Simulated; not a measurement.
## Molecular dynamics of CH5AlS

input.yaml

```yaml
crystal:
  periodic: [false, false, false]
  atoms:
    - { symbol: Al, position_ang: [-1.3393, 0.2455, 0.202] }
    - { symbol: C, position_ang: [0.9235, -0.0993, 0.0637] }
    - { symbol: S, position_ang: [-1.6589, -0.3757, -1.7614] }
    - { symbol: H, position_ang: [-0.0923, -0.2884, -0.876] }
    - { symbol: H, position_ang: [-1.6491, 0.7547, 1.6191] }
    - { symbol: H, position_ang: [1.7483, -0.4232, -0.568] }
    - { symbol: H, position_ang: [1.1422, 0.928, 0.3718] }
    - { symbol: H, position_ang: [0.9257, -0.7416, 0.9488] }
magnetization:
  spin_polarized: true
basis:
  gaussian: { orbitals: "6-31G*" }
hamiltonian:
  xc: pbe0
  dispersion: d4
md:
  timestep: 0.5
  n_steps: 150
  ensemble: nve
  temperature: 300.0
  initial_velocities: maxwell_boltzmann
  seed: 466138
```

Launched with:

```bash
$ dft run input.yaml --threads 1 --pin off --max-ram 2048MiB --backend cpu --events-out ev --progress --plain --runs-dir out
```

It starts from a rough guess of a transition structure, not a stationary point.

Output, in part (step lines, the closing report, with atoms numbered from 0):

```
md step     0: t =     0.00 fs  T =   300.0 K  F+E_penalty+E_count = -18540.86520769 eV  E_kin = 0.232668 eV  conserved = -18540.63253969 eV  (28 SCF iters)
md step     1: t =     0.50 fs  T =   316.3 K  F+E_penalty+E_count = -18540.87785361 eV  E_kin = 0.245305 eV  conserved = -18540.63254877 eV  (28 SCF iters)
md step     2: t =     1.00 fs  T =   337.2 K  F+E_penalty+E_count = -18540.89405400 eV  E_kin = 0.261535 eV  conserved = -18540.63251875 eV  (28 SCF iters)
md step     3: t =     1.50 fs  T =   363.4 K  F+E_penalty+E_count = -18540.91426539 eV  E_kin = 0.281804 eV  conserved = -18540.63246181 eV  (28 SCF iters)
[... lines left out ...]
Total energy: -18541.66503524 eV, -681.3936220529 hartree
Atom 0 at    -1.629511     0.230437    -0.007658 Å, force     0.376041     0.343981     1.453559 eV/Å
Atom 1 at     2.266907    -0.149887     0.537858 Å, force    -2.541399     3.245730     3.131095 eV/Å
Atom 2 at    -2.092756    -0.343125    -1.839318 Å, force    -0.199920    -0.222781    -0.821608 eV/Å
Atom 3 at     2.899102    -0.613781    -0.068065 Å, force     2.970573    -2.117435    -2.743389 eV/Å
Atom 4 at    -1.288166     0.642806     1.528121 Å, force    -0.135296    -0.129204    -0.624987 eV/Å
Atom 5 at     2.729225     0.348299     1.389255 Å, force     0.727930     0.204659    -0.183034 eV/Å
Atom 6 at     1.683624     0.620881     0.040516 Å, force    -0.082228     0.052293    -0.415439 eV/Å
Atom 7 at     1.610622    -0.798803     1.046169 Å, force    -1.115701    -1.377243     0.203802 eV/Å
Dipole moment:     0.247626     0.231328     0.753218 e Å
```

The steps, from the saved trajectory:

```
time (fs)  T (K)  potential energy less start (eV)  conserved less start (meV/atom)
        0    300                             0.000                             0.00
      2.5    436                            -0.105                             0.02
        5    728                            -0.334                            -0.25
      7.5    410                            -0.084                             0.24
       10   1014                            -0.560                            -0.76
     12.5    845                            -0.423                            -0.04
       15    663                            -0.280                             0.11
     17.5   1102                            -0.626                            -0.51
       20    834                            -0.410                             0.57
     22.5   1394                            -0.854                            -0.65
       25    870                            -0.441                             0.13
     27.5   1148                            -0.658                            -0.06
       30   1356                            -0.823                            -0.52
     32.5   1507                            -0.942                            -0.75
       35   1305                            -0.780                            -0.07
     37.5   1096                            -0.616                             0.15
       40   1606                            -1.019                            -0.71
     42.5   1332                            -0.799                             0.24
       45   1500                            -0.934                            -0.36
     47.5   1012                            -0.551                             0.11
       50   1342                            -0.810                            -0.31
     52.5   1264                            -0.746                             0.19
       55   1559                            -0.981                            -0.60
     57.5   1134                            -0.647                            -0.02
       60   1108                            -0.627                             0.05
     62.5   1442                            -0.890                            -0.48
       65   1459                            -0.902                            -0.39
     67.5   1335                            -0.804                            -0.17
       70   1108                            -0.626                             0.07
     72.5   1398                            -0.855                            -0.52
       75   1330                            -0.800                            -0.11
```

All steps were run. The conserved energy stayed within 0.88 meV per atom of its start (net change -0.11 meV per atom), so the integration is sound. The kinetic energy rose, since the run started high on the potential surface and went downhill. It ends in pieces (AlHS + CH4), so much of that is their flight and rotation, not heat. A run of 0.075 ps of so small a system gives no equilibrium averages. The orbitals were unrestricted but ended closed-shell.

The planned step would form C2–H4 and break Al1–C2, S3–H4. These pairs go: C2–H4 1.40 → 0.99 Å, Al1–C2 2.29 → 3.95 Å, S3–H4 1.80 → 5.30 Å. In the last frame they stand as after the step (other bonds may differ from the relaxed reactants and products). Also parted: Al1–H4 1.73 → 4.61 Å. It ends as AlHS + CH4. Pairs count as bonded within 1.25 times the sum of covalent radii (0.12 Å more for H–H).

Last frame:

```xyz
8
Properties=species:S:1:pos:R:3
Al -1.629 0.230 -0.008
C 2.267 -0.150 0.538
S -2.093 -0.343 -1.839
H 2.899 -0.614 -0.068
H -1.288 0.643 1.528
H 2.729 0.348 1.389
H 1.684 0.621 0.041
H 1.611 -0.799 1.046
```

The run took 7.9 min on 1 thread of Arm Neoverse V2, on a shared host, peak memory 0.16 GiB.
